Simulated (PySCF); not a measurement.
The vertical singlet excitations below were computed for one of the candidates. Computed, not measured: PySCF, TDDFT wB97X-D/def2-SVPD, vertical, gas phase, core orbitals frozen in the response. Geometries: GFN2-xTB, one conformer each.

```tsv
state	λ (nm)	f
S1	170.6	0.012
S2	167.8	0.405
S3	163.3	0.0002
S4	157.4	0.0001
S5	153.7	0.0004
S6	151.9	0.0039
S7	138.5	0.022
S8	137.0	0.023
```

Triplets computed (Tamm–Dancoff): 4.57, 7.13, 7.16 eV.

**Question.** Which structure fits? All have the formula C4H5F.
A. `FCC1=CC1`
B. `C=C1C[C@@H]1F`
C. `C#C[C@H](C)F`
D. `FC=C1CC1`
E. `C=CC(=C)F`

**Answer.** D. Its S1, at 7.27 eV, is the highest among the candidates; the nearest of the others has S1 at 6.52 eV. S1 is HOMO→LUMO+1 (70%), HOMO→LUMO+3 (15%). Löwdin shares by element: HOMO carbon 72% or more, fluorine 16%; LUMO carbon 61% or more, fluorine 8% (atoms not listed hold the other 31%). At the same level the other candidates give, for their lowest levels:
- `FCC1=CC1`: 190 nm (f 0.129); 181 nm (f 0.002); 172 nm (f 0.000); 162 nm (f 0.014); 158 nm (f 0.006); T1 4.24 eV; HOMO -9.08, LUMO 1.89 eV
- `C=C1C[C@@H]1F`: 199 nm (f 0.001); 181 nm (f 0.058); 169 nm (f 0.381); 155 nm (f 0.052); 145 nm (f 0.018); T1 4.41 eV; HOMO -9.84, LUMO 1.27 eV
- `C#C[C@H](C)F`: 195 nm (f 0.000); 180 nm (f 0.002); 173 nm (f 0.000); 153 nm (f 0.070); 148 nm (f 0.079); T1 5.48 eV; HOMO -10.09, LUMO 2.04 eV
- `C=CC(=C)F`: 209 nm (f 0.670); 178 nm (f 0.000); 165 nm (f 0.027); 160 nm (f 0.003); 158 nm (f 0.066); T1 3.35 eV; HOMO -8.86, LUMO 0.63 eV

Timing: 5 timed runs behind this (TDDFT wB97X-D/def2-SVPD; inputs of 10 atoms) took 10 to 28 s of wall time each (median 25 s), on one thread of Arm Neoverse N1 (where recorded). Some hosts were shared, so the times are rough.
